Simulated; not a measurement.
Breaking the S1–H2 bond in SH (multiplicity 2 held). Energies count from the point at 1.347 Å.


Restricted levels (R-, RO-) in cc, def2 and unpolarised 6-31G sets keep to the state of the molecule at rest. Unrestricted levels (U-) break spin symmetry where that is lower. Active spaces are followed from rest. Levels need not reach the same state.

Frozen-core correlation.

Programs: an electronic-structure code (Gaussian orbitals). Each number belongs to the level named beside it.

```
level                                      energy at R = 5.389 Å (eV)
-----------------------------------------  --------------------------
RO-HF/cc-pV(T+d)Z                                               8.637
RO-PBE/cc-pV(T+d)Z                                              5.592
RO-B3LYP/cc-pV(T+d)Z                                            6.151
U-B3LYP/cc-pV(T+d)Z                                             3.818
RO-wB97X-V/cc-pV(T+d)Z                                          7.872
RO-MP2/cc-pV(T+d)Z                                              3.596
CASSCF(7,5)/cc-pV(T+d)Z                                           ___
FIC-NEVPT4(SD) on CASSCF(7,5)/cc-pV(T+d)Z                       3.655
FIC-MRCISD+Q on CASSCF(7,5)/cc-pV(T+d)Z                         3.664
```

Problem. Complete the blanks.

Solution. 
- CASSCF(7,5)/cc-pV(T+d)Z, energy at R = 5.389 Å (eV): 3.150

Doubts at one or more of the structures used: a restricted determinant that unrestricted orbitals would lower (RO-HF/cc-pV(T+d)Z, RO-PBE/cc-pV(T+d)Z, RO-B3LYP/cc-pV(T+d)Z, RO-wB97X-V/cc-pV(T+d)Z, RO-MP2/cc-pV(T+d)Z); a spin-contaminated determinant (U-B3LYP/cc-pV(T+d)Z).

The program is a code for electronic structure.
